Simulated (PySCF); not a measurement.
Species: 1-penten-3-ol, C5H10O.
Cartesian coordinates in Å at the PBE0-D3(BJ)/def2-SVP level; atoms count from 1:
```
atom  x, y, z in Å
C1    -1.752   -1.114   -1.113
C2    -0.840   -0.142   -1.152
C3    -0.244    0.530    0.050
O4    -0.436    1.927   -0.023
C5     1.258    0.301    0.158
C6     1.643   -1.142    0.426
H7    -2.129   -1.501   -0.160
H8    -2.152   -1.566   -2.024
H9    -0.476    0.237   -2.116
H10   -0.725    0.112    0.960
H11   -1.378    2.086   -0.144
H12    1.726    0.666   -0.772
H13    1.623    0.960    0.963
H14    2.735   -1.254    0.497
H15    1.288   -1.810   -0.374
H16    1.211   -1.504    1.373
```

Level of theory: PBE0-D3(BJ)/def2-SVP geometry optimisation, gas phase (PySCF 2.14.0).

Take the most abundant isotopes and a rigid rotor. The values belong to one conformer with, in the numbering `[CH2:1]=[CH:2][C@H:3]([OH:4])[CH2:5][CH3:6]`, C1–C2–C3–O4 -124°, C2–C3–O4–H 54°, C2–C3–C5–C6 -66°.

(1) What are A, B and C (GHz)?

(2) What kind of rotor is it?

(3) Is it planar, by Δ = Ic − Ia − Ib?

(4) Give the other two planar moments, Paa and Pbb, and the rms extents of the mass along the axes.

(5) Predict some low-J microwave lines.

(6) Estimate the classical rotational partition function at 10 K, 25 K and 500 K.

Answers

(1) Ia = 127.89, Ib = 166.88, Ic = 267.73 u·Å²; 505379 MHz·u·Å²/I gives 3952, 3028 and 1888 MHz, that is A = 3.9515, B = 3.0283, C = 1.8877 GHz.

(2) An asymmetric top; Ray's κ = 0.105.

(3) Not planar: Δ = Ic − Ia − Ib = -27.05 u·Å². For a rigid frame Δ = −2 Σ m c², so Σ m c² = 13.53 u·Å² lies off the ab plane: 9.35 from hydrogen and 4.17 from heavier atoms. The atom farthest from that plane is 1.50 Å away.

(4) Paa = Σ m a² = (Ib + Ic − Ia)/2 = 153.36 and Pbb = Σ m b² = (Ia + Ic − Ib)/2 = 114.37 u·Å². With the mass M = 86.07 u, the rms extents √(P/M) along a, b and c are 1.33, 1.15, 0.40 Å.

(5) The dipole components are |μa| = 0.91 D, |μb| = 0.84 D, |μc| = 0.46 D. Intensities carry the squares of the components, which stand as 1.00 : 0.83 : 0.25 (a : b : c). Some lines, for components of 0.1 D or more:

```json
{"type": "c", "branch": "Q", "J(Ka,Kc)": "2(2,1) ← 2(1,1)", "MHz": "2770", "lower level (cm⁻¹)": "0.599"}
{"type": "b", "branch": "R", "J(Ka,Kc)": "1(1,1) ← 0(0,0)", "MHz": "5839", "lower level (cm⁻¹)": "0.000"}
{"type": "a", "branch": "Q", "J(Ka,Kc)": "3(1,2) ← 3(1,3)", "MHz": "6617", "lower level (cm⁻¹)": "0.909"}
{"type": "c", "branch": "Q", "J(Ka,Kc)": "4(4,1) ← 4(3,1)", "MHz": "8573", "lower level (cm⁻¹)": "2.167"}
{"type": "b", "branch": "Q", "J(Ka,Kc)": "5(3,3) ← 5(2,4)", "MHz": "11040", "lower level (cm⁻¹)": "2.600"}
{"type": "a", "branch": "R", "J(Ka,Kc)": "3(0,3) ← 2(0,2)", "MHz": "12996", "lower level (cm⁻¹)": "0.472"}
{"type": "b", "branch": "R", "J(Ka,Kc)": "3(1,2) ← 2(2,1)", "MHz": "13151", "lower level (cm⁻¹)": "0.691"}
{"type": "a", "branch": "R", "J(Ka,Kc)": "3(2,2) ← 2(2,1)", "MHz": "14748", "lower level (cm⁻¹)": "0.691"}
{"type": "c", "branch": "R", "J(Ka,Kc)": "3(3,1) ← 2(2,1)", "MHz": "22527", "lower level (cm⁻¹)": "0.691"}
{"type": "a", "branch": "R", "J(Ka,Kc)": "5(4,2) ← 4(4,1)", "MHz": "25868", "lower level (cm⁻¹)": "2.453"}
{"type": "b", "branch": "R", "J(Ka,Kc)": "4(4,1) ← 3(3,0)", "MHz": "30075", "lower level (cm⁻¹)": "1.450"}
```

(6) Point group C1, symmetry number σ = 1; q = (√π/σ)·√((kT/h)³/(ABC)), k/h = 20836.6 MHz/K: 1120 at 10 K, 4430 at 25 K, 397000 at 500 K.

No PBE0-D3(BJ)/def2-SVP frequencies stand behind this structure, so it isn't proved a minimum. These are rigid-rotor constants of the computed structure; measured ground-state constants (B0) also hold zero-point vibration. A rigid rotor knows nothing of internal rotation, which can split or shift real lines.

Time: 40 s; peak memory 0.73 GiB. Hardware: one thread of an Intel Xeon Platinum 8488C, shared host with 48 logical CPUs at a one-minute load of 7.1. This is the geometry optimisation.
